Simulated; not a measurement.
Which isomer of C3H4O2 gives these data?

These gas-phase data were calculated for one isomer of C3H4O2 at PBE-D3(BJ)/def2-SVP (harmonic, unscaled wavenumbers; equilibrium rotational constants with average atomic masses):

| Quantity | Value |
| --- | --- |
| rotational constants | 21.19, 2.575, 2.493 GHz |
| all wavenumbers above 1500 cm⁻¹ | 3072, 3067, 2992, 2919, 2181 |

Candidates:

(1) `O=C[C@@H]1CO1`, a singlet
(2) `O=C1CCO1`, a singlet
(3) `COC=C=O`, a singlet
(4) `O=CCC=O`, a singlet

Q: Which structure fits?

A: Candidate (3). No mode falls between 1680 and 1980 cm⁻¹, where the C=O stretch of (1), (2), (4) would stand.

The same quantities for all candidates:

```tsv
	rotational constants (GHz)	wavenumbers above 1500 cm⁻¹	E above the lowest, PBE-D3(BJ)/def2-SVP (kcal/mol)
(1)	18.27, 3.216, 3.091	3097, 3063, 2999, 2781, 1794	31.3
(2)	12.3, 5.186, 3.831	3097, 3073, 3029, 3007, 1913	0.0
(3)	21.19, 2.575, 2.493	3072, 3067, 2992, 2919, 2181	37.8
(4)	16.63, 2.828, 2.545	3070, 2967, 2838, 2808, 1812, 1769	11.5
```

Harmonic stretches to hydrogen usually lie a few per cent above observed fundamentals. Each candidate is one conformer. Programs: an electronic-structure code.

Run times: 8 timed runs behind this (inputs of 9 atoms) needed 3.9 to 26 s of wall time each (median 15 s), on 4 threads of Arm Neoverse V1. Launch command: `dft run input.yaml --threads 4 --pin off --max-ram 8700MiB --events-out events.jsonl --progress --plain --runs-dir runs`. The hosts were shared, so the times are rough. The program was a development build.
